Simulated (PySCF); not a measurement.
CH2ClFO2

CH2ClFO2 is a small molecule, neutral, singlet. The structure, one conformer, was relaxed in the gas phase by PBE0-D3(BJ)/def2-SVP. No frequency run checks that it is a minimum.

SMILES: OC(O)(F)Cl

```xyz
7

C    -0.223    0.034    0.082
O     0.969    0.328   -0.488
O    -0.100   -1.038    0.879
F    -1.143   -0.183   -0.898
Cl   -0.867    1.396    1.057
H     0.846    1.038   -1.131
H     0.560   -1.619    0.475
```
Atoms count from 1 in this order.

Shieldings: GIAO PBE0/pcSseg-2. Shifts are against computed references at the same level: C TMS (σ 184.1 ppm), H TMS (σ 31.24 ppm). Core levels by delta-SCF with SCAN, pcX-2 on the ionised atom and pcseg-1 elsewhere, spin-free X2C (2p3/2 is the spin-free 2p value less a third of a first-order spin-orbit splitting); from the vacuum level, for chosen atoms.

Q: Give the NMR and core-level values of the distinct atoms.

A: 
```tsv
atoms	bonded to	σ (ppm)	δ (ppm)	core level (eV)
C1	1 Cl + 1 F + 2 O	47.9	136.2	1s 298.13
O2	1 C + 1 H	172.3	-	1s 540.74
O3	1 C + 1 H	198.3	-	1s 540.63
F4	1 C	182.0	-	1s 693.51
Cl5	1 C	568.0	-	2p3/2 206.53
H6	1 O	27.78	3.47	-
H7	1 O	27.96	3.28	-
```

Values are those of this one static structure; atoms that internal rotation interchanges would show their mean in an NMR spectrum.

Q: By CAM-B3LYP/def2-SVPD (TDDFT singlets, Tamm-Dancoff triplets, ionisation by delta-SCF), where does absorption start, and what does vertical ionisation take?

A: The lowest singlet lies at 7.46 eV (f 0.002), the strongest of the first 6 at 8.57 eV (f 0.025), the lowest triplet at 6.69 eV; vertical ionisation takes 11.94 eV.

The 3 runs behind this took 2.9 min in all, one thread each of Arm Neoverse N1 on a shared host, launched as `OMP_NUM_THREADS=1 python cluster_run.py task.json out`.
